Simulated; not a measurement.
Species: C2H9OSi2, charge 0, multiplicity 2. It need not be the lowest isomer of its formula. SMILES: C[Si](C)(O)[SiH2]
Coordinates optimised at B3LYP-D3(BJ)/def2-TZVP:
```
Si
O 1 1.6638
H 2 0.9607 1 117.93
C 1 1.8738 2 111.39 3 77.84
H 4 1.0912 1 111.13 2 55.42
H 4 1.0928 5 108.08 1 -121.86
H 4 1.0936 5 108.08 6 -116.32
C 1 1.8786 2 109.90 3 -43.43
H 8 1.0912 1 111.33 2 -57.80
H 8 1.0922 9 108.02 1 121.90
H 8 1.0948 9 108.20 10 116.21
Si 1 2.3394 2 104.27 3 -164.32
H 12 1.4872 1 115.44 2 65.56
H 12 1.4888 13 108.59 1 -128.84
```
Charge 0, spin multiplicity 2.


Property: enthalpy of formation at 298 K (from the atomisation energy, B3LYP-D3(BJ)/def2-TZVP harmonic zero-point and thermal terms from the program, and the atoms' enthalpies of formation in the G2/97 table, which holds older values for B and Si; no spin-orbit terms, and no core term in the frozen-core levels), in eV. Correlated levels leave the core frozen unless marked. Open shells are spin-unrestricted. No spin-orbit coupling. Non-relativistic unless marked X2C. The coupled-cluster limit lacks core correlation, which all-electron functionals hold. Basis-set limits of correlation are two-point, X^-3; Hartree-Fock from the larger set. [CCSD(T)-MP2]/basis is that difference in the basis named.

| level | program | enthalpy of formation at 298 K (eV) | minus last row |
|---|---|---|---|
| HF/6-31G* | unnamed code | 11.24 | 13.65 |
| PBE-D3(BJ)/def2-TZVPD | unnamed code + dftd3 | -2.68 | -0.27 |
| PBE-D4/def2-TZVPD | unnamed code + dftd4 | -2.68 | -0.27 |
| BLYP/def2-TZVPD | unnamed code | -1.16 | 1.25 |
| revPBE/def2-TZVPD | unnamed code | -0.77 | 1.64 |
| B3LYP-D3(BJ)/def2-TZVPD | unnamed code + dftd3 | -2.29 | 0.12 |
| B3LYP-D4/def2-TZVPD | unnamed code + dftd4 | -2.23 | 0.18 |
| B3LYP/def2-TZVPD | unnamed code | -1.69 | 0.72 |
| PBE0/def2-TZVP | unnamed code | -1.87 | 0.54 |
| PBE0/def2-QZVPP | unnamed code | -2.00 | 0.41 |
| BHLYP/def2-TZVPD | unnamed code | -0.79 | 1.62 |
| HSE06-D3(BJ)/def2-TZVPD | unnamed code + dftd3 | -2.19 | 0.22 |
| CAM-B3LYP/def2-TZVPD | unnamed code | -2.14 | 0.27 |
| B2PLYP-D3(BJ)/def2-TZVPD | unnamed code + dftd3 | -1.74 | 0.67 |
| RI-MP2/CBS(cc-pV(T+d)Z,cc-pV(Q+d)Z) | unnamed code | -2.75 | -0.34 |
| SCS-MP2/STO-3G | unnamed code | -4.01 | -1.60 |
| SCS-MP2/6-31G | unnamed code | 6.98 | 9.39 |
| CCSD(T)/cc-pV(T+d)Z | unnamed code | -1.05 | 1.36 |
| X2C-CCSD(T)/cc-pVTZ-DK | unnamed code | -0.81 | 1.60 |
| RI-MP2/CBS(cc-pV(T+d)Z,cc-pV(Q+d)Z)+[CCSD(T)-MP2]/cc-pV(D+d)Z | unnamed code | -2.39 | 0.02 |
| CCSD(T)/CBS(cc-pV(T+d)Z,cc-pV(Q+d)Z) | unnamed code | -2.41 | 0.00 |
